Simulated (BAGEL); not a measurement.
# HF/6-31G(d) (density fitting with qzvpp-jkfit, spherical functions) run of MgH2S (SMILES [MgH][SH])

What is the energy change on altering one bond length of MgH2S at HF/6-31G* (density fitting with qzvpp-jkfit, spherical functions)? 

The results are computed with BAGEL 1.2.2.

1 further run of the same task is left out (set aside as unsound or not needed).

## (1) The system as given

MgH2S has 4 atoms, charge 0, and is taken as a singlet. As SMILES, `[MgH][SH]`. Geometry: relaxed at PBE0-D4/def2-TZVP.

Bond lengths: Mg1–S2 2.296 Å, Mg1–H3 1.694 Å, S2–H4 1.345 Å. Angles: Mg1–S2–H4 92.9°, S2–Mg1–H3 179.4°.

## (2) The energy at HF/6-31G(d) (density fitting with qzvpp-jkfit, spherical functions)

Contents of input.json:

```json
{ "bagel": [

{
  "title": "molecule",
  "basis": "6-31gs.json",
  "df_basis": "qzvpp-jkfit",
  "angstrom": true,
  "geometry": [
    { "atom": "Mg", "xyz": [   -0.036000,   -0.777000,    0.271800 ] },
    { "atom": "S", "xyz": [   -0.566100,    1.000300,   -1.081300 ] },
    { "atom": "H", "xyz": [    0.342700,   -2.097900,    1.261800 ] },
    { "atom": "H", "xyz": [    0.314900,    1.814400,   -0.472700 ] }
  ]
},
{ "title": "hf" },
{ "title": "print", "file": "orbitals.molden", "orbitals": true }

]}
```

The basis set 6-31G* is read from a file made from the Basis Set Exchange's data (not shown).

Command:

```console
$ BAGEL_NUM_THREADS=1 BAGEL input.json > input.out
```

What it wrote:

```text
* using 1 threads per process

  ===============================================================
  ===============================================================

  *** Geometry ***

  { "atom" : "Mg", "xyz" : [     -0.068030,     -1.468317,      0.513628 ] },
  { "atom" : "S", "xyz" : [     -1.069774,      1.890293,     -2.043361 ] },
  { "atom" : "H", "xyz" : [      0.647609,     -3.964456,      2.384456 ] },
  { "atom" : "H", "xyz" : [      0.595075,      3.428719,     -0.893274 ] },

  Number of auxiliary basis functions:      276

  Since a DF basis is specified, we compute 2- and 3-index integrals:
    o Being stored without compression. Storage requirement is 0.004 GB

  Number of basis functions:       40
  Number of electrons      :       30

    * METHOD: MOLECULE                             0.09

  *** RHF ***

  === Nuclear Repulsion ===
    58.8812053004

      * DIIS with orbital gradients will be used.

  === RHF iteration (6-31gs.json) ===
      0       -598.25117202          0.01271584           0.01
      1       -598.28989398          0.00408506           0.01
      2       -598.29407010          0.00124625           0.01
      3       -598.29459955          0.00019892           0.01
      4       -598.29461318          0.00005597           0.01
      5       -598.29461497          0.00001757           0.01
      6       -598.29461515          0.00000369           0.01
      7       -598.29461516          0.00000059           0.01
      8       -598.29461516          0.00000017           0.01
      9       -598.29461516          0.00000006           0.01
     10       -598.29461516          0.00000002           0.01
     11       -598.29461516          0.00000000           0.01
    * SCF iteration converged.

    * Permanent dipole moment:
           (   -0.337241,     0.216363,    -0.461783) a.u.

    * METHOD: HF                                   0.20

    * METHOD: PRINT                                0.00

  ===============================================================
```

It took 0.54 s on 1 thread of Intel Xeon Platinum 8259CL at 2.50GHz (Skylake/Cascade Lake), shared host; peak memory 0.08 GiB.

## (3) The distorted shape

Contents of job.json:

```json
{ "bagel" : [

{
  "title" : "molecule",
  "basis" : "6-31gs.json",
  "df_basis" : "qzvpp-jkfit",
  "angstrom" : true,
  "geometry" : [
    { "atom" : "Mg", "xyz" : [   -0.740804,   -1.428284,   -0.215083 ] },
    { "atom" : "S", "xyz" : [   -1.270904,    0.349016,   -1.568183 ] },
    { "atom" : "H", "xyz" : [   -0.362104,   -2.749184,    0.774917 ] },
    { "atom" : "H", "xyz" : [    0.314900,    1.814400,   -0.472700 ] }
  ]
},
{ "title" : "hf" },
{ "title" : "print", "file" : "orbitals.molden", "orbitals" : true }

]}
```

The basis set 6-31G* is read from a file made from the Basis Set Exchange's data (not shown).

Command:

```console
$ BAGEL_NUM_THREADS=1 BAGEL job.json > job.out
```

What it wrote:

```text
* using 1 threads per process

  ===============================================================
  ===============================================================

  *** Geometry ***

  { "atom" : "Mg", "xyz" : [     -1.399917,     -2.699066,     -0.406448 ] },
  { "atom" : "S", "xyz" : [     -2.401660,      0.659545,     -2.963436 ] },
  { "atom" : "H", "xyz" : [     -0.684277,     -5.195205,      1.464381 ] },
  { "atom" : "H", "xyz" : [      0.595075,      3.428719,     -0.893274 ] },

  Number of auxiliary basis functions:      276

  Since a DF basis is specified, we compute 2- and 3-index integrals:
    o Being stored without compression. Storage requirement is 0.004 GB

  Number of basis functions:       40
  Number of electrons      :       30

    * METHOD: MOLECULE                             0.13

  *** RHF ***

  === Nuclear Repulsion ===
    55.5920045496

      * DIIS with orbital gradients will be used.

  === RHF iteration (6-31gs.json) ===
      0       -598.06148198          0.01677749           0.01
      1       -598.11596973          0.01103017           0.02
      2       -598.14510394          0.00205897           0.02
      3       -598.14695972          0.00046954           0.02
      4       -598.14704800          0.00012519           0.02
      5       -598.14705750          0.00003006           0.02
      6       -598.14705794          0.00000577           0.02
      7       -598.14705795          0.00000234           0.02
      8       -598.14705796          0.00000144           0.02
      9       -598.14705796          0.00000074           0.02
     10       -598.14705796          0.00000022           0.02
     11       -598.14705796          0.00000007           0.01
     12       -598.14705796          0.00000002           0.01
     13       -598.14705796          0.00000001           0.01
    * SCF iteration converged.

    * Permanent dipole moment:
           (   -0.060651,     0.459669,    -0.265356) a.u.

    * METHOD: HF                                   0.34

    * METHOD: PRINT                                0.01

  ===============================================================
```

Run time: 0.79 s. Hardware: 1 thread of Intel Xeon Platinum 8259CL at 2.50GHz (Skylake/Cascade Lake), shared host; peak memory 0.08 GiB.

## (4) Summary of results

At HF/6-31G* (density fitting with qzvpp-jkfit, spherical functions):

| quantity | value |
| --- | --- |
| first shape: total energy | -598.29462 Eh |
| first shape: dipole moment | 1.55 D |
| first shape: HOMO energy | -9.74 eV |
| first shape: LUMO energy | 1.28 eV |
| first shape: HOMO–LUMO gap | 11.02 eV |
| distorted shape: total energy | -598.14706 Eh |
| distorted shape: dipole moment | 1.36 D |
| distorted shape: HOMO energy | -10.16 eV |
| distorted shape: LUMO energy | -0.90 eV |
| distorted shape: HOMO–LUMO gap | 9.26 eV |
| energy change with the S2–H4 bond stretched from 1.345 to 2.421 Å | 4.015 eV |

**Reading.** One bond (distorted shape) is far stretched, which a spin-restricted single reference describes badly; a broken-symmetry solution may lie lower. With the S2–H4 bond stretched from 1.345 to 2.421 Å the energy rises by 4.02 eV (93 kcal/mol). The first shape isn't relaxed at this level, so the change isn't measured from a minimum. A restricted reference can't describe the breaking bond well at this length.
